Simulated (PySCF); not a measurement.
1,1-difluoro-2-chlorocyclopropane, C₃H₃ClF₂.
Numbering: `[F:1][C:2]1([F:3])[CH2:4][C@H:5]1[Cl:6]` (hydrogens: H7, H8 on C4; H9 on C5)

Method used: EOM-IP-CCSD/aug-cc-pVDZ in PySCF, restricted Hartree–Fock reference, 10 core orbitals frozen, non-relativistic, gas phase, PBE0-D3(BJ)/def2-SVP geometry.

Hartree–Fock orbital energies give these Koopmans values (eV): HOMO 11.56, HOMO-1 12.02, HOMO-2 13.45, HOMO-3 14.80, HOMO-4 15.25, HOMO-5 17.18, HOMO-6 17.92, HOMO-7 18.50.

Question: What vertical ionisation energies does EOM-IP-CCSD give?

Answer: 
| leading hole (HF orbital) | Koopmans (eV) | EOM-IP-CCSD (eV) | change (eV) | one-hole share |
| --- | --- | --- | --- | --- |
| HOMO | 11.56 | 10.59 | -0.97 | 0.96 |
| HOMO-1 | 12.02 | 11.12 | -0.90 | 0.96 |
| HOMO-2 | 13.45 | 12.32 | -1.13 | 0.95 |
| HOMO-3 | 14.80 | 13.60 | -1.20 | 0.95 |
| HOMO-4 | 15.25 | 14.21 | -1.04 | 0.96 |
| HOMO-5 | 17.18 | 14.92 | -2.26 | 0.95 |
| HOMO-6 | 17.92 | 16.05 | -1.87 | 0.95 |
| HOMO-7 | 18.50 | 16.50 | -2.00 | 0.95 |

Question: Does the order of the lines follow the orbital energies?

Answer: Yes, no two lines change places. The corrections run from -2.26 to -0.90 eV, with a mean of -1.42 eV over the 8 lines; no line lies above its Koopmans value. Koopmans values leave out both the relaxation of the orbitals and the change in correlation energy.

Question: At what kinetic energies would He I light (21.22 eV) eject these electrons?

Answer: 10.63 eV (HOMO), 10.10 eV (HOMO-1), 8.90 eV (HOMO-2), 7.62 eV (HOMO-3), 7.01 eV (HOMO-4), 6.30 eV (HOMO-5), 5.17 eV (HOMO-6), 4.72 eV (HOMO-7).

One root was sought for each valence orbital with −ε under 21 eV, eight at most, so deeper holes and satellites are missing; no vibrational structure.

Cost: the PySCF run behind this (9 atoms in its input) took 11 min of wall time on one thread of Arm Neoverse V2, with a peak memory of 3 GiB. The host was shared with other jobs, which can slow a run.
